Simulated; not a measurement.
Born–Oppenheimer molecular dynamics of H7NSi (9 atoms, charge 0, multiplicity 1). It starts at the highest image of a converged band. Of that band: Beside the main top the profile has a ripple of under 15 meV (maxima at images 3, 7), which may be a very shallow well or noise. A structure lower than the last end lies on the path between it and the top, so the climb from that side starts below the end, which may itself be a saddle point or a shallow side well. Neighbouring images differ by up to 1.9 eV, so the band resolves the path poorly. A vibrational analysis at the climbing image gives one clearly imaginary mode, 1478i cm⁻¹: a first-order saddle point.

These are results of an electronic-structure code, RKS B3LYP-D4/6-31G*, not measurements.

```json
{
  "ensemble": "NVE (velocity Verlet)",
  "time step": "0.5 fs",
  "steps asked": "200",
  "starting velocities drawn for": "300 K",
  "seed": "8869"
}
```

First frame:

```xyz
9
Properties=species:S:1:pos:R:3
Si -0.290 0.034 -0.109
H -0.026 -0.973 1.544
H 0.906 0.798 0.312
H -0.859 0.905 -1.207
H -0.113 -1.269 -0.791
N -1.827 0.171 1.010
H -2.691 -0.239 0.649
H -2.027 1.105 1.377
H -1.107 -0.531 1.670
```

Task: What does the run give?

Result: All steps were run.

```json
{
  "steps done": "200",
  "time covered": "100 fs",
  "mean temperature over the second half": "2010 K",
  "spread of the potential energy over the second half": "11.3 meV per atom",
  "mean potential energy of the second half above the start": "-171.9 meV per atom"
}
```

The conserved energy stayed within 0.28 meV per atom of its start (net change -0.0096 meV per atom), so the integration is sound. The kinetic energy rose, since the run started high on the potential surface and went downhill. It ends in pieces (H3N + H4Si), so much of that is their flight and rotation, not heat. A run of 0.1 ps of so small a system gives no equilibrium averages. The orbitals stay closed-shell, which can raise the energy where a bond breaks towards radicals; this wasn't checked here.

Task: What happens to the structure?

Result: Between its relaxed ends the band would form Si1–N6, H2–H9 and break Si1–H2, N6–H9. These pairs go: Si1–N6 1.91 → 5.33 Å, H2–H9 1.17 → 7.11 Å, Si1–H2 1.95 → 1.51 Å, N6–H9 1.20 → 1.02 Å. In the last frame they stand as before the step (other bonds may differ from the relaxed reactants and products). It ends as H3N + H4Si. Pairs count as bonded within 1.25 times the sum of covalent radii (0.12 Å more for H–H). This is one draw of velocities; another would differ in detail.

Task: How do temperature and energy run in time?

Result: 
| time (fs) | T (K) | potential energy less start (eV) | conserved less start (meV/atom) |
| --- | --- | --- | --- |
| 0 | 300 | 0.000 | 0.00 |
| 8 | 274 | 0.024 | 0.06 |
| 16 | 874 | -0.519 | 0.08 |
| 24 | 1269 | -0.878 | -0.07 |
| 32 | 1360 | -0.959 | 0.03 |
| 40 | 2029 | -1.565 | -0.03 |
| 48 | 2233 | -1.751 | -0.18 |
| 56 | 1995 | -1.534 | 0.05 |
| 64 | 2195 | -1.715 | -0.07 |
| 72 | 1942 | -1.486 | 0.00 |
| 80 | 2078 | -1.607 | 0.13 |
| 88 | 1900 | -1.448 | -0.02 |
| 96 | 2034 | -1.568 | 0.08 |

Time of the run: 100 s on 1 thread of AMD EPYC 9R45 96-Core Processor (Zen 5), on a shared host, peak memory 0.11 GiB.
